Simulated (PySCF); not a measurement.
# TDDFT excited states: C4H6N2

Species: C₄H₆N₂.
SMILES: `Cc1ncc[nH]1`

Level of theory: PySCF, TDDFT PBE0/def2-SVPD, vertical, gas phase, core orbitals frozen in the response. Geometry: GFN2-xTB; no solvent, vibrations or thermal averaging.

```json
{"state": "S1", "E (eV)": "5.80", "λ (nm)": "213.8", "ν̃ (cm⁻¹)": "46770", "f": "0.0043", "|μ| (D)": "0.44", "symmetry": "A″", "main configurations (H = HOMO, L = LUMO)": "H→L (98%)"}
{"state": "S2", "E (eV)": "6.49", "λ (nm)": "191.1", "ν̃ (cm⁻¹)": "52340", "f": "0.202", "|μ| (D)": "2.86", "symmetry": "A′", "main configurations (H = HOMO, L = LUMO)": "H→L+1 (93%)"}
{"state": "S3", "E (eV)": "6.62", "λ (nm)": "187.4", "ν̃ (cm⁻¹)": "53370", "f": "0.0012", "|μ| (D)": "0.22", "symmetry": "–", "main configurations (H = HOMO, L = LUMO)": "H-1→L+1 (97%)"}
{"state": "S4", "E (eV)": "6.73", "λ (nm)": "184.3", "ν̃ (cm⁻¹)": "54270", "f": "0.0059", "|μ| (D)": "0.48", "symmetry": "A″", "main configurations (H = HOMO, L = LUMO)": "H→L+2 (93%)"}
{"state": "S5", "E (eV)": "7.00", "λ (nm)": "177.0", "ν̃ (cm⁻¹)": "56480", "f": "0.018", "|μ| (D)": "0.82", "symmetry": "A″", "main configurations (H = HOMO, L = LUMO)": "H→L+3 (95%)"}
{"state": "S6", "E (eV)": "7.15", "λ (nm)": "173.5", "ν̃ (cm⁻¹)": "57640", "f": "0.019", "|μ| (D)": "0.83", "symmetry": "A′", "main configurations (H = HOMO, L = LUMO)": "H-1→L (70%), H→L+4 (21%)"}
```

Triplets, Tamm–Dancoff:

```csv
state,E (eV),λ (nm),"main configurations (H = HOMO, L = LUMO)"
T1,4.45,278.8,H→L+1 (93%)
T2,5.64,219.8,H→L+4 (88%)
```

The lowest singlet comes at 214 nm (559 kJ/mol) in the ultraviolet; it is very weak; its leading configuration is HOMO→LUMO (98%). The strongest level in the table is S2 at 6.49 eV (191 nm, f = 0.202). Löwdin shares by element: HOMO carbon 70% or more, nitrogen 9% or more (atoms not listed hold the other 21%); LUMO carbon 29% or more, hydrogen 29% or more, nitrogen 10% or more (atoms not listed hold the other 32%). Orbital energies (eV): HOMO-3 -10.91, HOMO-2 -8.14, HOMO-1 -7.60, HOMO -6.41, LUMO 0.55, LUMO+1 0.73, LUMO+2 1.40. Of the 6 states listed, 3 reach f = 0.01 and none stays under 0.0005. The oscillator strengths of these states sum to 0.249; summed over the whole spectrum of an exact calculation they would give the number of electrons, 44 (Thomas–Reiche–Kuhn). No computed singlet lies in the visible range (380 to 750 nm); the lowest, at 214 nm, stands 2.54 eV above its violet end (3.26 eV). Symmetry labels in Cs follow from the direction of the transition dipole and are given only for states with f of 0.002 or more. Only the lowest 6 singlets were computed, as vertical energies without vibronic structure.

Run time: a run of the TDDFT PBE0/def2-SVPD calculation behind this (12 atoms in its input) took 18 s of wall time on one thread of Arm Neoverse V1, with a peak memory of 0.72 GiB. The host was shared, so the time is rough.
